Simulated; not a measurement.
Input file:

```yaml
crystal:
  periodic: [false, false, false]
  atoms:
    - {symbol: Al, position_ang: [-1.946808, 0.029322, 0.000000]}
    - {symbol: H, position_ang: [-2.739731, 1.402706, 0.000000]}
    - {symbol: H, position_ang: [-2.739732, -1.344062, 0.000000]}
    - {symbol: H, position_ang: [0.099192, 0.029322, 0.000000]}
    - {symbol: Si, position_ang: [1.884192, 0.029322, 0.000000]}
    - {symbol: H, position_ang: [2.496372, -0.844962, 1.090012]}
    - {symbol: H, position_ang: [2.496372, -0.844962, -1.090012]}
basis:
  gaussian: {orbitals: "6-31G*", fitting: {mean_field: def2-universal-jkfit}}
magnetization: {spin_polarized: true, initial_magnetization: 0}
correlation: {method: mp2, electrons: all}
```

```sh
$ dft run in.yaml --threads 1 --pin off --events-out ev --progress --plain --max-ram 2393MiB
```

Log:

```
346 factors; integrals over basis functions are off by at most 9.8e-2 eV
mean field evaluation 1: about -14518.1957 eV, gradient 9.1e0 eV
mean field evaluation 2: about -14519.2794 eV, gradient 2.9e0 eV
mean field evaluation 4: about -14519.3976 eV, gradient 1.9e-1 eV
mean field evaluation 8: about -14519.4713 eV, gradient 5.9e-1 eV
mean field evaluation 16: about -14519.4878 eV, gradient 1.6e0 eV
mean field evaluation 32: about -14519.5119 eV, gradient 1.4e0 eV
mean field -14519.58600861 eV, -533.5849440875 hartree, gradient 2.1e-6 eV, S^2 0.606411; 6 other end points of the search recorded, 0 dependent functions left out
reference -14519.58600861 eV, -533.5849440875 hartree; 16, 16 occupied and 32, 32 virtual orbitals, 346 factors
second order -3.79755422 eV of doubles, -0.00000000 eV of singles
Total energy: -14523.38356283 eV, -533.7245016311 hartree
```

Ran on 1 thread of AMD EPYC 9R45, shared host: 0.45 s wall, 0.24 GiB peak host memory.
